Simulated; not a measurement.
Predict the output of the script below (the Python package of the program (0.2.0)).

`dimer.py`:
```python
"""Interaction energy of two CH2S2 molecules, with the counterpoise correction."""

import dft as az

BASIS = "cc-pVDZ"
XC = "hf"

FIRST = [
    ("S", (-1.4126, 0.4319, 0.8102)),
    ("C", (-0.3799, -0.4357, -0.0885)),
    ("S", (1.2203, 0.1289, -0.4318)),
    ("H", (-0.5582, -1.4102, -0.5067)),
    ("H", (1.1303, 1.2851, 0.2169)),
]
SECOND = [
    ("S", (3.7226, 0.3845, -1.8653)),
    ("C", (4.1034, -0.0777, -3.3714)),
    ("S", (3.6928, -1.6495, -3.9698)),
    ("H", (4.587, 0.5218, -4.1218)),
    ("H", (3.1142, -2.1019, -2.8624)),
]

def energy(atoms, ghosts=()):
    molecule = az.Crystal.molecule()
    for symbol, xyz in atoms:
        molecule = molecule.atom(symbol, xyz)
    calc = molecule.calculation().basis(gaussian=BASIS).functional(XC)
    deck = calc.input()
    if ghosts:
        deck = deck.set(az.key.basis.gaussian.ghost_atoms, [{"symbol": s, "position_ang": list(xyz)} for s, xyz in ghosts])
    return az.Session.from_dict(deck).plan().execute().report["free_energy_ev"]


def main() -> None:
    # monomers in their own basis and in the basis of the dimer
    both = energy(FIRST + SECOND)
    alone = energy(FIRST) + energy(SECOND)
    ghosted = energy(FIRST, SECOND) + energy(SECOND, FIRST)
    print(f"dimer {both:.6f} eV")
    print(f"interaction, uncorrected   {96.485332 * (both - alone):8.3f} kJ/mol")
    print(f"interaction, counterpoise  {96.485332 * (both - ghosted):8.3f} kJ/mol")
    print(f"basis-set superposition    {96.485332 * (alone - ghosted):8.3f} kJ/mol")


if __name__ == "__main__":
    main()
```

```console
$ python dimer.py
dimer -45391.852603 eV
interaction, uncorrected     49.053 kJ/mol
interaction, counterpoise    51.099 kJ/mol
basis-set superposition       2.046 kJ/mol
```

Uncorrected it is 49.053 kJ/mol, with the counterpoise correction 51.099 kJ/mol; the difference, 2.046 kJ/mol, is the superposition error. In this basis both values are repulsive.

What to keep in mind:
- Total energies depend on the basis set; only differences at equal settings carry meaning.
- The dimer is a generated trial pose of unrelaxed monomers, not a minimum, so the figure is no binding energy, and the basis set is small.
- Hartree-Fock leaves correlation out, so bond, atomisation and ionisation energies come out well too low.
- This level lacks the dispersion part of the attraction (electrostatics and induction are there), which can decide the sign where the interaction is weak.
- The whole script took 7 s on 1 thread of Arm Neoverse V2 (shared host), peak memory 0.32 GiB.
